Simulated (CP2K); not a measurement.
# triplet CH4O2 at 3 levels

Wanted: a comparison of 3 runs (AM1, PM3, GFN1-xTB) of triplet CH4O2. 

The results are computed with CP2K 2026.2.

5 further runs of the same task are left out: 4 that didn't finish, 1 set aside as unsound or not needed.

## 1. The structure to begin with

CH4O2: 7 atoms, total charge 0, spin state triplet. SMILES of the parent species: `OCO`. Geometry: relaxed at PBE0-D4/def2-TZVP. This is one conformer, not always the lowest. That shape belongs to the parent species and isn't relaxed for this state.

Bond lengths: O1–C2 1.397 Å, C2–O3 1.397 Å, O1–H4 0.960 Å, C2–H5 1.100 Å, C2–H6 1.090 Å, O3–H7 0.960 Å. Angles: O1–C2–O3 114.1°, O1–C2–H5 110.6°, O1–C2–H6 106.0°, O3–C2–H5 110.6°, O3–C2–H6 106.0°, C2–O1–H4 109.5°, C2–O3–H7 109.5°, H5–C2–H6 109.4°.

## 2. The energy at AM1 (run 1)

The input, gas.inp:

```
&GLOBAL
  PROJECT_NAME gas
  RUN_TYPE ENERGY
  PRINT_LEVEL MEDIUM
&END GLOBAL

&FORCE_EVAL
  METHOD Quickstep
  &DFT
    CHARGE 0
    MULTIPLICITY 3
    UKS T
    &QS
      METHOD AM1
      EPS_DEFAULT 1.0E-10
      &SE
        &COULOMB
          CUTOFF [angstrom] 50
          RC_RANGE [angstrom] 0
        &END COULOMB
        &EXCHANGE
          CUTOFF [angstrom] 50
          RC_RANGE [angstrom] 0
        &END EXCHANGE
      &END SE
    &END QS
    &POISSON
      PERIODIC NONE
      POISSON_SOLVER ANALYTIC
    &END POISSON
    &SCF
      SCF_GUESS ATOMIC
      EPS_SCF 1.0E-06
      MAX_SCF 80
      ADDED_MOS 8
      &DIAGONALIZATION
        ALGORITHM STANDARD
      &END DIAGONALIZATION
      &MIXING
        METHOD DIRECT_P_MIXING
        ALPHA 0.4
      &END MIXING
    &END SCF
    &PRINT
      &MOMENTS
        PERIODIC F
        REFERENCE COM
        MAX_MOMENT 1
      &END MOMENTS
      &MO ON
        ENERGIES T
        OCCUPATION_NUMBERS T
        NDIGITS 6
        &EACH
          QS_SCF 0
        &END EACH
        ADD_LAST NUMERIC
      &END MO
      &HIRSHFELD OFF
      &END HIRSHFELD
    &END PRINT
  &END DFT
  &SUBSYS
    ! vacuum box
    &CELL
      ABC [angstrom] 12.6 11.7 12.4
      PERIODIC NONE
    &END CELL
    &COORD
      O     -1.179670    -0.442480    -0.114040
      C     -0.056830     0.262760     0.326010
      O      1.123360    -0.484850     0.321120
      H     -1.170080    -0.494150    -1.073060
      H      0.069750     1.188620    -0.253590
      H     -0.249370     0.512030     1.369080
      H      1.462850    -0.541920    -0.575520
    &END COORD
    &TOPOLOGY
      &CENTER_COORDINATES
      &END CENTER_COORDINATES
    &END TOPOLOGY
  &END SUBSYS
&END FORCE_EVAL
```

On the command line:

```console
$ OMP_NUM_THREADS=1 cp2k.psmp -i gas.inp > gas.out 2>&1
```

The log of the run:

```text
CP2K| version string:                                       CP2K version 2026.2
[...]
 GLOBAL| Method name                                                        CP2K
[...]
 GLOBAL| Run type                                                         ENERGY
[...]
 *** WARNING in qs_environment.F:2191 :: More ADDED_MOs requested for beta ***
 *** spin than available.                                                  ***
[...]
                             - Atoms:                                          7
[...]
                             - Spherical basis functions:                     16
[...]
 Number of electrons:                                                         11
[...]
     1 P_Mix/Diag. 0.40E+00    0.0     0.42410894       -25.2562236277 -2.53E+01
[...]
    67 DIIS/Diag.  0.28E-06    0.0     0.00000045       -30.0885047446 -3.63E-12
  *** SCF run converged in    67 steps ***
  Core-core repulsion energy [eV]:                           1131.08060183512589
  Core Hamiltonian energy [eV]:                             -1344.22534559948645
  Two-electron integral energy [eV]:                        -1211.21021702223902
  Electronic energy [eV]:                                   -1949.83045411060607
  Total energy [eV]:                                         -818.74985227548007
  Atomic reference energy [eV]:                               820.21390366615901
  Heat of formation [kcal/mol]:                                33.76182979805255
[...]
 SE_DIPOLE| Moment [Debye]         -0.32520398      -0.72505439       1.65315670
 SE_DIPOLE| Derivative [a.u.]       0.00000000       0.00000000       0.00000000
 ENERGY| Total FORCE_EVAL ( QS ) energy [hartree]            -30.088504744613015
[...]
```

Run time: 0.4 s. Hardware: 1 thread of Arm Neoverse V1, shared host.

## 3. The energy at PM3 (run 2)

The input, molecule.xyz:

```xyz
7

O     -1.179670    -0.442480    -0.114040
C     -0.056830     0.262760     0.326010
O      1.123360    -0.484850     0.321120
H     -1.170080    -0.494150    -1.073060
H      0.069750     1.188620    -0.253590
H     -0.249370     0.512030     1.369080
H      1.462850    -0.541920    -0.575520
```

The input, molecule.inp:

```
&force_eval
  method QUICKSTEP
  &dft
    multiplicity 3
    lsd T
    &qs
      method PM3
      eps_default 1.0E-10
      &se
        &coulomb
          cutoff [angstrom] 50
          rc_range [angstrom] 0
        &end
        &exchange
          cutoff [angstrom] 50
          rc_range [angstrom] 0
        &end
      &end
    &end
    &poisson
      periodic NONE
      poisson_solver ANALYTIC
    &end
    &scf
      scf_guess ATOMIC
      eps_scf 1.0E-07
      max_scf 150
      &diagonalization
        algorithm STANDARD
      &end
      &mixing
        method DIRECT_P_MIXING
        alpha 0.4
      &end
    &end
    &print
      &moments
        periodic F
        reference COM
        max_moment 1
      &end
      &mo ON
        energies T
        occupation_numbers T
        ndigits 6
        &each
          qs_scf 0
        &end
        add_last NUMERIC
      &end
      &hirshfeld OFF
      &end
    &end
  &end
  &subsys
    # vacuum box
    &cell
      abc 18.6 17.7 18.4
      periodic NONE
    &end
    &topology
      coord_file_name molecule.xyz
      coord_file_format XYZ
      &center_coordinates
      &end
    &end
  &end
&end

&global
  project molecule
  run_type ENERGY
  print_level MEDIUM
&end
```

On the command line:

```console
$ OMP_NUM_THREADS=1 cp2k.psmp -i molecule.inp > molecule.out 2>&1
```

The log of the run:

```text
CP2K| version string:                                       CP2K version 2026.2
[...]
 GLOBAL| Method name                                                        CP2K
[...]
 GLOBAL| Run type                                                         ENERGY
[...]
                             - Atoms:                                          7
[...]
                             - Spherical basis functions:                     16
[...]
 Number of electrons:                                                         11
[...]
     1 P_Mix/Diag. 0.40E+00    0.0     0.41898645       -23.3561071922 -2.34E+01
[...]
    35 DIIS/Diag.  0.67E-07    0.0     0.00000009       -28.0307482606 -2.13E-14
  *** SCF run converged in    35 steps ***
  Core-core repulsion energy [eV]:                           1133.04789443337836
  Core Hamiltonian energy [eV]:                             -1232.60861457524629
  Two-electron integral energy [eV]:                        -1326.38946112948156
  Electronic energy [eV]:                                   -1895.80334513998696
  Total energy [eV]:                                         -762.75545070660871
  Atomic reference energy [eV]:                               763.82097566615903
  Heat of formation [kcal/mol]:                                24.57159124259596
[...]
 SE_DIPOLE| Moment [Debye]         -0.27349777       0.52342903       1.49749494
 SE_DIPOLE| Derivative [a.u.]       0.00000000       0.00000000       0.00000000
 ENERGY| Total FORCE_EVAL ( QS ) energy [hartree]            -28.030748260633970
[...]
```

Wall time 0.32 s (1 thread of Arm Neoverse V1, shared host).

## 4. The energy at GFN1-xTB (run 3)

The input, run.inp:

```
&GLOBAL
  PROJECT_NAME run
  RUN_TYPE ENERGY
  PRINT_LEVEL MEDIUM
&END
&FORCE_EVAL
  METHOD QUICKSTEP
  &DFT
    CHARGE 0
    MULTIPLICITY 3
    LSD T
    &QS
      METHOD XTB
      EPS_DEFAULT 1.0E-10
      &XTB
        GFN_TYPE 1
        CHECK_ATOMIC_CHARGES F
      &END
    &END
    &POISSON
      PERIODIC NONE
      POISSON_SOLVER ANALYTIC
    &END
    &SCF
      SCF_GUESS ATOMIC
      EPS_SCF 1.0E-07
      MAX_SCF 40
      &OT ON
        MINIMIZER DIIS
        PRECONDITIONER FULL_ALL
      &END
      &OUTER_SCF
        EPS_SCF 1.0E-07
        MAX_SCF 5
      &END
    &END
    &PRINT
      &MOMENTS
        PERIODIC F
        REFERENCE COM
        MAX_MOMENT 1
      &END
      &MO_CUBES
        NLUMO 5
        NHOMO -1
        WRITE_CUBE F
      &END
      &HIRSHFELD OFF
      &END
    &END
  &END
  &SUBSYS
    &CELL
      ABC [angstrom] 12.6 11.7 12.4
      PERIODIC NONE
    &END
    &COORD
      O     -1.179670    -0.442480    -0.114040
      C     -0.056830     0.262760     0.326010
      O      1.123360    -0.484850     0.321120
      H     -1.170080    -0.494150    -1.073060
      H      0.069750     1.188620    -0.253590
      H     -0.249370     0.512030     1.369080
      H      1.462850    -0.541920    -0.575520
    &END
    &TOPOLOGY
      &CENTER_COORDINATES
      &END
    &END
  &END
&END
```

On the command line:

```console
$ OMP_NUM_THREADS=1 cp2k.psmp -i run.inp > run.out 2>&1
```

The log of the run:

```text
CP2K| version string:                                       CP2K version 2026.2
[...]
 GLOBAL| Method name                                                        CP2K
[...]
 GLOBAL| Run type                                                         ENERGY
[...]
                             - Atoms:                                          7
[...]
                             - Spherical basis functions:                     20
[...]
 Number of electrons:                                                         11
[...]
     1 OT DIIS     0.15E+00    0.0     0.13130175       -12.9417639126 -1.29E+01
[...]
    28 OT DIIS     0.15E+00    0.0     0.00000005       -13.3100831458 -9.91E-13
  *** SCF run converged in    28 steps ***
[...]
 TB_DIPOLE| Moment [Debye]          0.23092573       1.11362379      -1.11460799
 TB_DIPOLE| Derivative [a.u.]       0.00000000       0.00000000       0.00000000
[...]
 ENERGY| Total FORCE_EVAL ( QS ) energy [hartree]            -13.310083145844439
[...]
```

Run time: 0.77 s. Hardware: 1 thread of Arm Neoverse V1, shared host.

## 5. The series

```tsv
run	level	SCF convergence threshold	iteration cap	energy (Eh)	dipole moment (D)	HOMO energy (eV)	heat of formation (kcal/mol)	wall time
1	AM1	1e-06	80	-30.088505	1.83	-5.49	33.8	0.4 s
2	PM3	1e-07	150	-28.030748	1.61	-6.94	24.6	0.32 s
3	GFN1-xTB	1e-07	40	-13.310083	1.59	-3.65	–	0.77 s
```

## 6. What came out

| quantity | value |
| --- | --- |
| run 3: total energy | -13.31008 Eh |
| run 3: dipole moment (from atomic charges alone) | 1.59 D |
| run 3: HOMO energy (highest over α and β) | -3.65 eV |
| run 3: dispersion energy | -2.90 kJ/mol |

The dipole moment (its size) runs from 1.59 D (GFN1-xTB) to 1.83 D (AM1). Some of these are taken from atomic charges alone. Force-field and semi-empirical energies have zeros of their own, so their totals don't compare. All runs together took 1.5 s, the longest 0.77 s.
